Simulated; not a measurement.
**Nudged elastic band run: H$_{4}$OSSi**

input.yaml

```yaml
crystal:
  periodic: [false, false, false]
  atoms:
    - { symbol: O, position_ang: [-1.462026, -0.41208, 0.205894] }
    - { symbol: Si, position_ang: [-0.04862, 0.493529, 0.174707] }
    - { symbol: S, position_ang: [1.597531, -0.475376, -0.837589] }
    - { symbol: H, position_ang: [-1.783276, -0.69352, -0.669572] }
    - { symbol: H, position_ang: [-0.182832, 1.779312, -0.594612] }
    - { symbol: H, position_ang: [0.252752, 0.741026, 1.619054] }
    - { symbol: H, position_ang: [1.687671, -1.500991, 0.056418] }
basis:
  gaussian: { orbitals: def2-SVP }
hamiltonian:
  xc: pbe
neb:
  order_check: false
  images: 5
  f_tol: 0.05
  max_iterations: 60
  final_atoms:
    - { symbol: O, position_ang: [-1.56907993, -0.30697509, 0.25011202] }
    - { symbol: Si, position_ang: [-0.05266088, 0.40839127, 0.32700835] }
    - { symbol: S, position_ang: [1.62333871, -0.95705361, 0.18890258] }
    - { symbol: H, position_ang: [-1.77754444, -0.7670384, -0.58182708] }
    - { symbol: H, position_ang: [0.12014827, 1.44133654, -0.75545235] }
    - { symbol: H, position_ang: [0.01683694, 1.00316602, 1.69548029] }
    - { symbol: H, position_ang: [1.70016133, -0.88992673, -1.16992381] }
  initial_path:
    images:
      - { positions_ang: [[-1.462026, -0.41208, 0.205894], [-0.04862, 0.493529, 0.174707], [1.597531, -0.475376, -0.837589], [-1.783276, -0.69352, -0.669572], [-0.182832, 1.779312, -0.594612], [0.252752, 0.741026, 1.619054], [1.687671, -1.500991, 0.056418]] }
      - { positions_ang: [[-1.38751199, -0.43467777, 0.21124025], [-0.0401801, 0.53406626, 0.20821553], [1.6152137, -0.46760526, -0.70967193], [-1.62481574, -0.75904718, -0.66080419], [-0.2189741, 1.77208223, -0.60657913], [0.23693276, 0.84627204, 1.63668887], [1.48053548, -1.55919032, -0.1247894]] }
      - { positions_ang: [[-1.31299799, -0.45727554, 0.2165865], [-0.0317402, 0.57460352, 0.24172406], [1.63289639, -0.45983451, -0.58175487], [-1.46635548, -0.82457436, -0.65203639], [-0.2551162, 1.76485245, -0.61854626], [0.22111353, 0.95151808, 1.65432375], [1.27339995, -1.61738964, -0.3059968]] }
      - { positions_ang: [[-1.23848398, -0.4798733, 0.22193274], [-0.02330029, 0.61514078, 0.2752326], [1.65057909, -0.45206377, -0.4538378], [-1.30789523, -0.89010155, -0.64326858], [-0.2912583, 1.75762268, -0.63051339], [0.20529429, 1.05676412, 1.67195862], [1.06626443, -1.67558896, -0.4872042]] }
      - { positions_ang: [[-1.34868263, -0.42224057, 0.23132584], [-0.03308716, 0.54622428, 0.29249118], [1.64149896, -0.62039372, -0.23959101], [-1.46444496, -0.8490805, -0.62278808], [-0.15412278, 1.65219396, -0.67215971], [0.14247517, 1.03889809, 1.67979918], [1.2775634, -1.41370155, -0.71477741]] }
      - { positions_ang: [[-1.45888128, -0.36460783, 0.24071893], [-0.04287402, 0.47730777, 0.30974977], [1.63241883, -0.78872367, -0.02534421], [-1.6209947, -0.80805945, -0.60230758], [-0.01698725, 1.54676525, -0.71380603], [0.07965606, 1.02103206, 1.68763973], [1.48886236, -1.15181414, -0.94235061]] }
      - { positions_ang: [[-1.56907993, -0.30697509, 0.25011202], [-0.05266088, 0.40839127, 0.32700835], [1.62333871, -0.95705361, 0.18890258], [-1.77754444, -0.7670384, -0.58182708], [0.12014827, 1.44133654, -0.75545235], [0.01683694, 1.00316602, 1.69548029], [1.70016133, -0.88992673, -1.16992381]] }
```

Run as:

```bash
$ dft run input.yaml --threads 1 --pin off --max-ram 2048MiB --backend cpu --events-out ev --progress --plain --runs-dir out
```

Output, in part (warnings, iteration lines, the closing report on the highest movable image, with atoms numbered from 0):

```
NEB end point (image 0): max|allowed force component| = 2.927e-3 eV/Å (the criterion of neb.relax_end_points is 1.000e-2)
NEB end point (image 6): max|allowed force component| = 1.356e-2 eV/Å (the criterion of neb.relax_end_points is 1.000e-2)
NEB iter   1: max|band force component| = 2.062e1 eV/Å  barrier→ = 3.7613 eV  barrier← = 3.7153 eV  Δτ_max = 0.2000 Å  (170 SCF iters)
NEB iter   2: max|band force component| = 6.072e0 eV/Å  barrier→ = 0.7540 eV  barrier← = 0.7080 eV  Δτ_max = 0.1963 Å  (147 SCF iters)
NEB iter   3: max|band force component| = 3.130e0 eV/Å  barrier→ = 0.2980 eV  barrier← = 0.2519 eV  Δτ_max = 0.1303 Å  (135 SCF iters)
NEB iter   4: max|band force component| = 8.655e-1 eV/Å  barrier→ = 0.1612 eV  barrier← = 0.1151 eV  Δτ_max = 0.0813 Å  (132 SCF iters)
NEB iter   5: max|band force component| = 1.948e-1 eV/Å  barrier→ = 0.1537 eV  barrier← = 0.1076 eV  CI = image 3  Δτ_max = 0.0809 Å  (129 SCF iters)
NEB iter   6: max|band force component| = 1.295e-1 eV/Å  barrier→ = 0.1500 eV  barrier← = 0.1039 eV  CI = image 3  Δτ_max = 0.0459 Å  (130 SCF iters)
NEB iter   7: max|band force component| = 1.244e-1 eV/Å  barrier→ = 0.1495 eV  barrier← = 0.1034 eV  CI = image 3  Δτ_max = 0.0423 Å  (130 SCF iters)
NEB iter   8: max|band force component| = 7.627e-2 eV/Å  barrier→ = 0.1493 eV  barrier← = 0.1033 eV  CI = image 3  Δτ_max = 0.0146 Å  (132 SCF iters)
NEB iter   9: max|band force component| = 1.374e-2 eV/Å  barrier→ = 0.1493 eV  barrier← = 0.1032 eV  CI = image 3  Δτ_max = 0.0000 Å  (240 SCF iters)
Total energy: -20808.13250427 eV, -764.6847652733 hartree
Atom 0 at    -1.247864    -0.577453     0.281681 Å, force    -0.001811     0.006019    -0.009338 eV/Å
Atom 1 at     0.019410     0.527316     0.255456 Å, force     0.006116    -0.000012     0.000658 eV/Å
Atom 2 at     1.884627    -0.453122    -0.286412 Å, force     0.004458     0.001060     0.000794 eV/Å
Atom 3 at    -1.689682    -0.701336    -0.576369 Å, force    -0.005259    -0.007547     0.005442 eV/Å
Atom 4 at    -0.279483     1.641096    -0.715574 Å, force    -0.000286    -0.000365     0.003069 eV/Å
Atom 5 at     0.153401     1.082483     1.639543 Å, force    -0.000605    -0.000549    -0.001270 eV/Å
Atom 6 at     1.220790    -1.587084    -0.644025 Å, force    -0.002612     0.001394     0.000645 eV/Å
Dipole moment:    -0.301631    -0.050951    -0.280036 e Å
```

The run converged. A vibrational analysis at the climbing image gives one clearly imaginary mode, 245i cm⁻¹: a first-order saddle point.

Final band (atoms are numbered from 1 in the order of the input):

```json
{"image": "0", "path coordinate (Å)": "0.00", "energy (eV)": "0.000", "dihedral O1–Si2–S3–H7 (°)": "-64"}
{"image": "1", "path coordinate (Å)": "0.43", "energy (eV)": "0.030", "dihedral O1–Si2–S3–H7 (°)": "-42"}
{"image": "2", "path coordinate (Å)": "0.85", "energy (eV)": "0.108", "dihedral O1–Si2–S3–H7 (°)": "-16"}
{"image": "3", "path coordinate (Å)": "1.28", "energy (eV)": "0.149", "dihedral O1–Si2–S3–H7 (°)": "11"}
{"image": "4", "path coordinate (Å)": "1.75", "energy (eV)": "0.113", "dihedral O1–Si2–S3–H7 (°)": "39"}
{"image": "5", "path coordinate (Å)": "2.23", "energy (eV)": "0.065", "dihedral O1–Si2–S3–H7 (°)": "66"}
{"image": "6", "path coordinate (Å)": "2.70", "energy (eV)": "0.046", "dihedral O1–Si2–S3–H7 (°)": "90"}
```

Run time: 69 s on 1 CPU thread of a shared host.
